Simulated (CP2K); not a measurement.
# Si2H6O (disiloxane) at Pade/SZV-MOLOPT-SR-GTH (core potential)

What is the energy change on altering one bond length of Si2H6O (disiloxane) at Pade/SZV-MOLOPT-SR-GTH (core potential)? 

The calculation is run with CP2K 2026.2.

1 further run of the same task is left out (set aside as unsound or not needed).

### 1 Starting point

Si2H6O has 9 atoms, charge 0, and is taken as a singlet. As SMILES, `[SiH3]O[SiH3]`. The shape is that of a PBE0-D4/def2-TZVP optimisation.

Bond lengths: Si1–O2 1.634 Å, O2–Si3 1.634 Å, Si1–H4 1.487 Å, Si1–H5 1.483 Å, Si1–H6 1.487 Å, Si3–H7 1.483 Å, Si3–H8 1.486 Å, Si3–H9 1.487 Å. Some angles: Si1–O2–Si3 147.2°, O2–Si1–H4 110.2°, O2–Si1–H5 108.3°, O2–Si1–H6 110.2°, O2–Si3–H7 108.3°, O2–Si3–H8 110.2°, O2–Si3–H9 110.2°, H4–Si1–H5 109.6°, H4–Si1–H6 109.0°, H5–Si1–H6 109.6°.

### 2 The energy at Pade/SZV-MOLOPT-SR-GTH (core potential)

Contents of calc.inp:

```
&GLOBAL
  PROJECT_NAME calc
  RUN_TYPE ENERGY
  PRINT_LEVEL MEDIUM
&END GLOBAL
&FORCE_EVAL
  METHOD QS
  &DFT
    BASIS_SET_FILE_NAME BASIS_MOLOPT
    POTENTIAL_FILE_NAME GTH_POTENTIALS
    &QS
      METHOD GPW
      EPS_DEFAULT 1.0E-10
    &END QS
    &MGRID
      CUTOFF 400
      REL_CUTOFF 50
      NGRIDS 4
    &END MGRID
    &POISSON
      PERIODIC NONE
      POISSON_SOLVER MULTIPOLE
    &END POISSON
    &SCF
      SCF_GUESS ATOMIC
      EPS_SCF 1.0E-06
      MAX_SCF 80
      ADDED_MOS 10
      &DIAGONALIZATION
        ALGORITHM STANDARD
      &END DIAGONALIZATION
      &MIXING
        METHOD PULAY_MIXING
        ALPHA 0.4
        NBUFFER 4
      &END MIXING
    &END SCF
    &XC
      &XC_FUNCTIONAL PADE
      &END XC_FUNCTIONAL
    &END XC
    &PRINT
      &MOMENTS
        PERIODIC F
        REFERENCE COM
        MAX_MOMENT 1
      &END MOMENTS
      &MO ON
        ENERGIES T
        OCCUPATION_NUMBERS T
        NDIGITS 6
        &EACH
          QS_SCF 0
        &END EACH
        ADD_LAST NUMERIC
      &END MO
      &HIRSHFELD OFF
      &END HIRSHFELD
    &END PRINT
  &END DFT
  &SUBSYS
    &CELL
      ABC 11 11.2 11.2
      PERIODIC NONE
    &END CELL
    &COORD
      UNIT bohr
      Si    -1.3422536     1.9892391    -1.7376410
      O      0.8041730     0.1719462    -0.4637010
      Si     1.4656149    -1.9630664     1.6662660
      H     -3.3774508     0.4281741    -2.8830796
      H     -0.1145930     3.5383610    -3.7231762
      H     -2.4683036     3.6712843     0.2103832
      H      4.2032611    -2.5381478     1.5117998
      H     -0.0175934    -4.3002608     1.1882220
      H      0.8471453    -0.9975297     4.2309267
    &END COORD
    &TOPOLOGY
      &CENTER_COORDINATES
      &END CENTER_COORDINATES
    &END TOPOLOGY
    &KIND Si
      BASIS_SET SZV-MOLOPT-SR-GTH-q4
      POTENTIAL GTH-PADE-q4
    &END KIND
    &KIND O
      BASIS_SET SZV-MOLOPT-SR-GTH-q6
      POTENTIAL GTH-PADE-q6
    &END KIND
    &KIND H
      BASIS_SET SZV-MOLOPT-SR-GTH-q1
      POTENTIAL GTH-PADE-q1
    &END KIND
  &END SUBSYS
&END FORCE_EVAL
```

Started as:

```bash
$ OMP_NUM_THREADS=1 cp2k.psmp calc.inp > calc.out
```

Output:

```text
CP2K| version string:                                       CP2K version 2026.2
 CP2K| Input file name                                                  calc.inp

 GLOBAL| Basis set file name                                        BASIS_MOLOPT
 GLOBAL| Potential file name                                      GTH_POTENTIALS
 GLOBAL| Coordinate file name                                      __STD_INPUT__
 GLOBAL| Method name                                                        CP2K
 GLOBAL| Project name                                                       calc
 GLOBAL| Run type                                                         ENERGY
 GLOBAL| FFT library                                                       FFTW3
 GLOBAL| Diagonalization library                                       ScaLAPACK
 GLOBAL| Global print level                                               MEDIUM
 GLOBAL| Total number of message passing processes                             1
 GLOBAL| Number of threads for this process                                    1
 GLOBAL| CPU model name                                                  UNKNOWN

 CELL| Volume [angstrom^3]:                                          1379.840000
 CELL| Vector a [angstrom]:      11.000     0.000     0.000   |a| =    11.000000
 CELL| Vector b [angstrom]:       0.000    11.200     0.000   |b| =    11.200000
 CELL| Vector c [angstrom]:       0.000     0.000    11.200   |c| =    11.200000
 CELL| Angle (b,c), alpha [degree]:                                    90.000000
 CELL| Angle (a,c), beta  [degree]:                                    90.000000
 CELL| Angle (a,b), gamma [degree]:                                    90.000000
 CELL| Numerically orthorhombic:                                             YES
 CELL| Periodicity                                                          NONE

 GENERATE|  Preliminary Number of Bonds generated:                             0
 GENERATE|  Achieved consistency in connectivity generation.

 PW_GRID| Information for grid number                                          1
 PW_GRID| Cutoff [a.u.]                                                     25.4
 PW_GRID| spherical cutoff:                                                   NO
 PW_GRID|   Bounds   1              0      49                Points:          50
 PW_GRID|   Bounds   2              0      49                Points:          50
 PW_GRID|   Bounds   3              0      49                Points:          50
 PW_GRID| Volume element (a.u.^3)  0.7449E-01     Volume (a.u.^3)      9311.6220
 PW_GRID| Grid span                                                    HALFSPACE

 *** WARNING in qs_environment.F:2210 :: More added MOs requested than     ***
 *** available. The full set of unoccupied MOs will be used. Use           ***
 *** 'ADDED_MOS -1' to always use all available MOs and to get rid of this ***
 *** warning.                                                              ***

 DFT| Spin restricted Kohn-Sham (RKS) calculation                            RKS
 DFT| Multiplicity                                                             1
 DFT| Number of spin states                                                    1
 DFT| Charge                                                                   0
 DFT| Self-interaction correction (SIC)                                       NO
 DFT| Cutoffs: density                                              1.000000E-10
 DFT|          gradient                                             1.000000E-10
 DFT|          tau                                                  1.000000E-10
 DFT|          cutoff_smoothing_range                               0.000000E+00
 DFT| XC density smoothing                                                  NONE
 DFT| XC derivatives                                                          PW

 FUNCTIONAL| PADE:

 QS| Method:                                                                 GPW
 QS| Density plane wave grid type                        NON-SPHERICAL FULLSPACE
 QS| Number of grid levels:                                                    4
 QS| Density cutoff [a.u.]:                                                200.0
 QS| Multi grid cutoff [a.u.]: 1) grid level                               200.0
 QS|                           2) grid level                                66.7
 QS|                           3) grid level                                22.2
 QS|                           4) grid level                                 7.4
 QS| Grid level progression factor:                                          3.0
 QS| Relative density cutoff [a.u.]:                                        25.0
 QS| Interaction thresholds: eps_pgf_orb:                                1.0E-05
 QS|                         eps_filter_matrix:                          0.0E+00
 QS|                         eps_core_charge:                            1.0E-12
 QS|                         eps_rho_gspace:                             1.0E-10
 QS|                         eps_rho_rspace:                             1.0E-10
 QS|                         eps_gvg_rspace:                             1.0E-05
 QS|                         eps_ppl:                                    1.0E-02
 QS|                         eps_ppnl:                                   1.0E-07

 ATOMIC KIND INFORMATION

  1. Atomic kind: Si                                    Number of atoms:       2

     Orbital Basis Set                                      SZV-MOLOPT-SR-GTH-q4

[... 132 lines left out ...]
  Step     Update method      Time    Convergence         Total energy    Change
[... 1 line left out ...]
  Decoupling Energy:                                               0.0000034032
[... 1 line left out ...]
  Decoupling Energy:                                               0.0000030726
[... 1 line left out ...]
  Decoupling Energy:                                               0.0000166450
[... 1 line left out ...]
  Decoupling Energy:                                               0.0000238466
[... 1 line left out ...]
  Decoupling Energy:                                               0.0000273238
[... 1 line left out ...]
  Decoupling Energy:                                               0.0000300060
[... 1 line left out ...]
  Decoupling Energy:                                               0.0000318976
[... 1 line left out ...]
  Decoupling Energy:                                               0.0000330282
[... 1 line left out ...]
  Decoupling Energy:                                               0.0000335677
[... 1 line left out ...]
  Decoupling Energy:                                               0.0000339446
[... 1 line left out ...]
  Decoupling Energy:                                               0.0000341121
[... 1 line left out ...]
  Decoupling Energy:                                               0.0000342263
[... 1 line left out ...]
  Decoupling Energy:                                               0.0000342496
[... 1 line left out ...]
  Decoupling Energy:                                               0.0000342542
[... 1 line left out ...]
  Decoupling Energy:                                               0.0000342504
[... 1 line left out ...]
  Decoupling Energy:                                               0.0000342462
[... 2 lines left out ...]
  *** SCF run converged in    16 steps ***

  Electronic density on regular grids:        -19.9999999989        0.0000000011
  Core density on regular grids:               19.9999999979       -0.0000000021
  Total charge density on r-space grids:       -0.0000000010
  Total charge density g-space grids:          -0.0000000010

  Overlap energy of the core charge distribution:               0.00000006941898
  Self energy of the core charge distribution:                -69.99077123767445
  Core Hamiltonian energy:                                     19.92068274146451
  Hartree energy:                                              30.80772634984116
  Exchange-correlation energy:                                 -7.93497492450481

  Total energy:                                               -27.19733700145460

 MO| EIGENVALUES AND OCCUPATION NUMBERS
 MO|
 MO|  Index      Eigenvalue [a.u.]        Eigenvalue [eV]             Occupation
 MO|      1              -0.852955             -23.210077               2.000000
 MO|      2              -0.535616             -14.574848               2.000000
 MO|      3              -0.459774             -12.511088               2.000000
[... 14 lines of this table left out ...]
 MO|     18               0.291995               7.945600               0.000000
 MO| Sum:                                                              20.000000
 MO| E(Fermi):           -0.197231 a.u.         -5.366941 eV
 MO| Band gap:            0.283332 a.u.          7.709848 eV

 !-----------------------------------------------------------------------------!
                     Mulliken Population Analysis

 #  Atom  Element  Kind  Atomic population                           Net charge
       1     Si       1          3.773423                              0.226577
       2     O        2          6.802672                             -0.802672
       3     Si       1          3.773405                              0.226595
[... 5 lines of this table left out ...]
       9     H        3          0.945127                              0.054873
 # Total charge                             20.000000                 -0.000000

 !-----------------------------------------------------------------------------!

 ELECTRIC/MAGNETIC MOMENTS
  Reference Point [Bohr]             10.17742361     10.93897070     10.21500840
  Charges
    Electronic=    -20.00000000    Core=    20.00000000    Total=    -0.00000000
  Dipoles are based on the traditional operator.
  Dipole moment [Debye]
    X= -0.8138910E+00 Y= -0.1745252E+00 Z=  0.4732580E+00  Total=      0.9575232

 ENERGY| Total FORCE_EVAL ( QS ) energy [hartree]            -27.197337001454599

 MEMORY| Estimated peak process memory [MiB]                                1263

 -------------------------------------------------------------------------------
 ----                             MULTIGRID INFO                            ----
 -------------------------------------------------------------------------------
 count for grid        1:           1363          cutoff [a.u.]          200.00
 count for grid        2:            802          cutoff [a.u.]           66.67
 count for grid        3:            699          cutoff [a.u.]           22.22
 count for grid        4:            160          cutoff [a.u.]            7.41
 total gridlevel count  :           3024

 -------------------------------------------------------------------------------
 -                                                                             -
 -                                T I M I N G                                  -
 -                                                                             -
 -------------------------------------------------------------------------------
 SUBROUTINE                       CALLS  ASD         SELF TIME        TOTAL TIME
                                MAXIMUM       AVERAGE  MAXIMUM  AVERAGE  MAXIMUM
 CP2K                                 1  1.0    0.100    0.100   11.075   11.075
 qs_energies                          1  2.0    0.000    0.000   10.501   10.501
 scf_env_do_scf                       1  3.0    0.000    0.000    9.946    9.946
 scf_env_do_scf_inner_loop           16  4.0    0.001    0.001    9.946    9.946
 fft_wrap_pw1pw2                    181  9.0    0.002    0.002    7.009    7.009
 fft_wrap_pw1pw2_200                 82  9.4    0.708    0.708    6.601    6.601
 qs_ks_update_qs_env                 16  5.0    0.000    0.000    4.752    4.752
 rebuild_ks_matrix                   16  6.0    0.000    0.000    4.751    4.751
 qs_ks_build_kohn_sham_matrix        16  7.0    0.002    0.002    4.751    4.751
 fft3d_s                            182 10.9    3.805    3.805    3.810    3.810
 qs_rho_update_rho_low               17  5.0    0.000    0.000    3.517    3.517
 calculate_rho_elec                  17  6.0    0.122    0.122    3.517    3.517
 density_rs2pw                       17  7.0    0.001    0.001    3.203    3.203
 sum_up_and_integrate                16  8.0    0.000    0.000    2.129    2.129
 integrate_v_rspace                  16  9.0    0.001    0.001    2.093    2.093
 -------------------------------------------------------------------------------

 -------------------------------------------------------------------------------
```

Wall time 11 s (1 thread of Arm Neoverse V2, shared host); peak memory 1.3 GiB.

[end of part 1 of 2]
